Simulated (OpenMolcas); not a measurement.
# doublet HS at 6 levels

Wanted: a comparison of 6 runs (UHF/pcseg-0, UM06-2X/pcseg-0, UPBE/pcseg-0, UPBE0/pcseg-0, USVWN5/pcseg-0, ROMP2/pcseg-0) of doublet HS. 

Program for the calculation: OpenMolcas 26.06.

1 further run of the same task is left out (set aside as unsound or not needed).

## Step 1: The molecule

HS: 2 atoms, total charge 0, spin state doublet. SMILES of the parent species: `[SH-]`. Geometry: relaxed at PBE0-D4/def2-TZVPD. That shape belongs to the parent species and isn't relaxed for this state.

Bond lengths: S1–H2 1.346 Å.

## Step 2: A single-point energy at UHF/pcseg-0 (run 1)

calc.input

```
&gateway
baslib = $CurrDir
basisset
S.pcseg-0....
S1 0.574700 -0.187900 0.295500 angstrom
End of Basis
basisset
H.pcseg-0....
H2 -0.574700 0.187900 -0.295500 angstrom
End of Basis
&seward
&scf
uhf
spin = 2
thresholds = 1e-10 1e-07 1e-07 1e-05
prorbitals = 1 1
```

The basis set pcseg-0 is read from a file made from the Basis Set Exchange's data (not shown).

Started as:

```console
$ export MOLCAS_MEM=1860
$ pymolcas calc.input > calc.log
```

Log:

```text
--- Start Module: gateway ---
[...]
--- Stop Module: gateway /rc=_RC_ALL_IS_WELL_ ---
--- Start Module: seward ---
[...]
      Basis functions           15
--- Stop Module: seward /rc=_RC_ALL_IS_WELL_ ---
--- Start Module: scf ---
[...]
       Convergence after  11 Iterations
[...]
::    Total SCF energy                               -397.5728215130
[...]
      Total spin, S                                     0.5012818424
[...]
      Total electronic charge=   17.000000
      Total            charge=   -0.000000
[...]
      Dipole Moment (debye):
      Origin of the operator (angstrom)=    0.5396   -0.1764    0.2774
                   X= -1.3285E+00               Y=  4.3435E-01               Z= -6.8307E-01           Total=  1.5557E+00
      Quadrupole Moment (debye*angstrom):
[...]
--- Stop Module: scf /rc=_RC_ALL_IS_WELL_ ---
[...]
```

Wall time 1.7 s (1 thread of Arm Neoverse V1, shared host); peak memory 0.37 GiB.

## Step 3: A single-point energy at UM06-2X/pcseg-0 (run 2)

calc.inp

```
&GATEWAY
  BASLIB=$CurrDir
  BASISSET
  S.pcseg-0....
  S1 0.574700 -0.187900 0.295500 angstrom
  End of Basis
  BASISSET
  H.pcseg-0....
  H2 -0.574700 0.187900 -0.295500 angstrom
  End of Basis

&SEWARD
  GRIDINPUT
  Grid=UltraFine
  End of Grid

&SCF
  UHF
  SPIN=2
  KSDFT=M062X
  THRESHOLDS=1e-10 1e-07 1e-07 1e-05
  PRORBITALS=1 1
```

The basis set pcseg-0 is read from a file made from the Basis Set Exchange's data (not shown).

Started as:

```console
$ export MOLCAS_MEM=1860
$ pymolcas calc.inp > calc.log
```

Log:

```text
--- Start Module: gateway ---
[...]
--- Stop Module: gateway /rc=_RC_ALL_IS_WELL_ ---
--- Start Module: seward ---
[...]
      Basis functions           15
--- Stop Module: seward /rc=_RC_ALL_IS_WELL_ ---
--- Start Module: scf ---
[...]
       Convergence after  36 Iterations
[...]
::    Total KS-DFT energy                            -398.2382375786
[...]
      Total spin, S                                     0.5004879603
[...]
      Total electronic charge=   17.000000
      Total            charge=   -0.000000
[...]
      Dipole Moment (debye):
      Origin of the operator (angstrom)=    0.5396   -0.1764    0.2774
                   X= -1.2994E+00               Y=  4.2485E-01               Z= -6.6814E-01           Total=  1.5216E+00
      Quadrupole Moment (debye*angstrom):
[...]
--- Stop Module: scf /rc=_RC_ALL_IS_WELL_ ---
[...]
```

Wall time 9.3 s (1 thread of Arm Neoverse V1, shared host); peak memory 0.37 GiB.

## Step 4: A single-point energy at UPBE/pcseg-0 (run 3)

calc.inp

```
>>> EXPORT MOLCAS_PRINT=2

&GATEWAY
  BASLIB = $CurrDir
  BASISSET
  S.pcseg-0....
  S1 0.574700 -0.187900 0.295500 angstrom
  End of Basis
  BASISSET
  H.pcseg-0....
  H2 -0.574700 0.187900 -0.295500 angstrom
  End of Basis

&SEWARD
  GRIDINPUT
  Grid=UltraFine
  End of Grid

&SCF
  UHF
  SPIN = 2
  KSDFT = PBE
  THRESHOLDS = 1e-10 1e-07 1e-07 1e-05
  PRORBITALS = 1 1
```

The basis set pcseg-0 is read from a file made from the Basis Set Exchange's data (not shown).

Started as:

```console
$ export MOLCAS_MEM=1860
$ pymolcas calc.inp > calc.log
```

Log:

```text
--- Start Module: gateway ---
[...]
--- Stop Module: gateway /rc=_RC_ALL_IS_WELL_ ---
--- Start Module: seward ---
[...]
      Basis functions           15
--- Stop Module: seward /rc=_RC_ALL_IS_WELL_ ---
--- Start Module: scf ---
[...]
       Convergence after  15 Iterations
[...]
::    Total KS-DFT energy                            -398.0867355473
[...]
      Total spin, S                                     0.5003212867
[...]
      Total electronic charge=   17.000000
      Total            charge=   -0.000000
[...]
      Dipole Moment (debye):
      Origin of the operator (angstrom)=    0.5396   -0.1764    0.2774
                   X= -1.2548E+00               Y=  4.1026E-01               Z= -6.4520E-01           Total=  1.4694E+00
      Quadrupole Moment (debye*angstrom):
[...]
--- Stop Module: scf /rc=_RC_ALL_IS_WELL_ ---
[...]
```

Run time: 3.9 s. Hardware: 1 thread of Arm Neoverse V1, shared host; peak memory 0.37 GiB.

Runs 4 to 5 aren't shown in full; the table further down has their settings and results.

## Step 5: A single-point energy at ROMP2/pcseg-0 (run 6)

calc.input

```
&GATEWAY
 BasLib=$CurrDir
 BasisSet
 S.pcseg-0....
 S1 0.574700 -0.187900 0.295500 angstrom
 End of Basis
 BasisSet
 H.pcseg-0....
 H2 -0.574700 0.187900 -0.295500 angstrom
 End of Basis

&SEWARD

&SCF
 UHF
 Spin=2
 Thresholds=1e-10 1e-07 1e-07 1e-05
 PrOrbitals=1 1

&RASSCF
 FileOrb=$Project.UnaOrb
 Spin=2
 Nactel=1 0 0
 Inactive=8
 Ras2=1
 OutOrbitals=Canonical
 OrbListing=Nothing

&CASPT2
 IPEA=0.0
 Frozen=5
```

The basis set pcseg-0 is read from a file made from the Basis Set Exchange's data (not shown).

Started as:

```console
$ export MOLCAS_MEM=1860
$ pymolcas calc.input > calc.log
```

Log:

```text
--- Start Module: gateway ---
[...]
--- Stop Module: gateway /rc=_RC_ALL_IS_WELL_ ---
[...]
      Basis functions           15
[...]
       Convergence after  11 Iterations
[...]
::    Total SCF energy                               -397.5728215130
[...]
      Total spin, S                                     0.5012818424
[...]
--- Start Module: rasscf ---
[...]
      Number of active orbitals                  1
[...]
      Spin quantum number                      0.5
[...]
      Active orbitals                            1
[...]
      Number of CSFs                             1
[...]
      Number of root(s) required                 1
[...]
      Convergence after  5 iterations
[...]
      printout of CI-coefficients larger than  0.05 for root  1
      energy=    -397.572164
      conf/sym  1     Coeff  Weight
             1  u   1.00000 1.00000
      Natural orbitals and occupation numbers for root  1
      sym 1:   1.000000
      ************************************************************************************************************************
      *                                                    Final results                                                     *
[...]
::    RASSCF root number  1 Total energy:   -397.57216361
[...]
      Total electronic charge=   17.000000
      Total            charge=   -0.000000
[...]
      Dipole Moment (debye):
      Origin of the operator (angstrom)=    0.5396   -0.1764    0.2774
                   X= -1.3236E+00               Y=  4.3274E-01               Z= -6.8055E-01           Total=  1.5499E+00
      Quadrupole Moment (debye*angstrom):
[...]
--- Stop Module: rasscf /rc=_RC_ALL_IS_WELL_ ---
--- Start Module: caspt2 ---
[...]
 ###    WARNING: User changed nr of frozen orbitals.                         ###
 ###############################################################################
[...]
      E2 (Variational):          -0.0420700173
      Total energy:            -397.6142336282
[...]
      Reference weight:           0.98281
[...]
::    CASPT2 Root  1     Total energy:   -397.61423363
[...]
--- Stop Module: caspt2 /rc=_RC_ALL_IS_WELL_ ---
[...]
```

Wall time 2.3 s (1 thread of Arm Neoverse V1, shared host); peak memory 0.37 GiB.

## Step 6: Overview of the runs

| run | level | integration grid | frozen core orbitals | energy (Eh) | dipole moment (D) | HOMO energy (eV) | LUMO energy (eV) | wall time |
| --- | --- | --- | --- | --- | --- | --- | --- | --- |
| 1 | UHF/pcseg-0 | – | – | -397.572822 | 1.56 | -10.28 | 0.30 | 1.7 s |
| 2 | UM06-2X/pcseg-0 | UltraFine | – | -398.238238 | 1.52 | -8.45 | -3.37 | 9.3 s |
| 3 | UPBE/pcseg-0 | UltraFine | – | -398.086736 | 1.47 | -5.87 | -5.71 | 3.9 s |
| 4 | UPBE0/pcseg-0 | UltraFine | – | -398.113520 | 1.54 | -7.27 | -4.49 | 3.3 s |
| 5 | USVWN5/pcseg-0 | UltraFine | – | -396.880912 | 1.55 | -6.10 | -5.87 | 3.3 s |
| 6 | ROMP2/pcseg-0 | – | 5 | -397.614234 | – | – | – | 2.3 s |

## Step 7: Summary of results

```
           quantity          value
run 6: total energy  -397.61423 Eh
```

What this shows: Over runs 1, 2, 3, 4, 5 the dipole moment (its size) runs from 1.47 D (UPBE/pcseg-0) to 1.56 D (UHF/pcseg-0). Totals of different functionals can't be ranked against each other. All runs together took 24 s, the longest 9.3 s.
